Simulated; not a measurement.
Cubic Cu₃N was calculated with r²SCAN (PAW).

Excerpt of the program's output:

```
WARN output.stress: scf.convergence.dr2_threshold = 1e-7 eV (the SCF's general default) is looser than the 4e-10 eV advised for a printed stress (1e-10 eV for …
Relaxation: its limit of steps is 80 (relax.max_steps)
Crystal: 4 atoms, lattice volume = 55.362 Å³
Basis set: ecut = 560 eV, 1743 PW (Γ), exchange–correlation on 90×90×90 points (27 copies of the dense FFT grid, shifted against one another)
Bands: 38, of which v1, the nominal top of the filled ones, is band 31 counted from 1 (30 counted from 0)
Symmetry: 48 space group operations
Space group: Pm-3m (ITA 221), of the structure as read, at distance tolerance 3.8e-5 Å
k-points: 56 of 1000
Initial density: superposition of atomic densities (chi_scale 0.1, normalization cell, long waves kept (reshape's long-wave potential 0.01 eV rms))
Functional: x = r2scan, c = r2scan; τ floored in thin density (d = 2e-4 eV/Å³)
SCF iter   1: F=—  HF=-20278.152973 eV  |F-HF|=—  |Δ(HF+E_count)|=         —  Δρ=1.14e-1  dr2=4.58e0  dr2_τ=2.71e-1
SCF iter   2: F=—  HF=-20279.771863 eV  |F-HF|=—  |Δ(HF+E_count)|=    1.62e0  Δρ=1.57e-1  dr2=7.54e0  dr2_τ=1.40e-1
  ...
SCF 1 converged in 9 iterations: F = -20277.626187 eV  dr2 = 1.90e-8
relax step   1: F+E_penalty+E_count = -20277.62618709 eV  Δ(F+E_penalty+E_count) = +0.000e0 eV  max|allowed force component| = 2.626e-29 eV/Å  Δτ_max = 0.0000 Å  (9 SCF iters, accepted)
Crystal: 4 atoms, lattice volume = 55.362 Å³
Initial density: handed on by an earlier stage of this run
SCF iter   1: F=—  HF=-20277.626187 eV  |F-HF|=—  |Δ(HF+E_count)|=         —  Δρ=5.82e-6  dr2=1.90e-8  dr2_τ=8.31e-10
SCF iter   2: F=-20277.626187 eV  HF=-20277.626187 eV  |F-HF|=1.92e-9  |Δ(HF+E_count)|=   3.31e-9  Δρ=3.62e-6  dr2=6.86e-9  dr2_τ=2.76e-10
SCF 2 converged in 2 iterations: F = -20277.626187 eV  dr2 = 6.86e-9
SCF converged after 2 iterations
Free energy (F): -20277.626187 eV
Internal energy: -20277.626187 eV  (E = F + TS)
E sigma→0 (E₀):  -20277.626187 eV
Fermi energy:    10.935252 eV
--- Forces (eV/Å), atoms counted from 1 ---
  atom   1  Cu     0.00000000    -0.00000000     0.00000000
  atom   2  Cu     0.00000000     0.00000000     0.00000000
  atom   3  Cu     0.00000000     0.00000000     0.00000000
  atom   4  N      0.00000000     0.00000000    -0.00000000
--- Stress (GPa, compression-positive) ---
       -2.440017       0.000000       0.000000
        0.000000      -2.440017       0.000000
        0.000000       0.000000      -2.440017
  P = ⅓ Tr σ = -2.4400 GPa (-24.400 kbar)
```

### Question
Write an input file that could have produced this run (the log leaves some choices open).

### Answer
Several could match; the one computed here: 
Input:
```yaml
crystal:
  lattice:
    - [3.8112663133, 0.0, 0.0]
    - [0.0, 3.8112663133, 0.0]
    - [0.0, 0.0, 3.8112663133]
  atoms:
    - { symbol: Cu, position: [0.5, 0.0, 0.0] }
    - { symbol: Cu, position: [0.0, 0.5, 0.0] }
    - { symbol: Cu, position: [0.0, 0.0, 0.5] }
    - { symbol: N, position: [0.0, 0.0, 0.0] }
basis:
  ecutwfc: 560
  ecutrho_ratio: 4
  xc_grid: 3
kpoints:
  mp_grid: { grid: [10, 10, 10] }
hamiltonian:
  xc: r2scan
  dispersion: none
  pseudopotentials: { paw: { folder: ./paw }, kind: paw }
scf:
  occupations: { method: fermi_dirac, width: 0.01 }
output:
  forces: true
  stress: true
  eigenvalues: true
relax:
  f_tol: 0.004
  escape_saddle: false
  max_steps: 80
```

The cell is one volume of an energy–volume scan, off the minimum.

The PAW data were made under PBE.

The result took around 16 core-seconds (rough).

The program is an electronic-structure code.
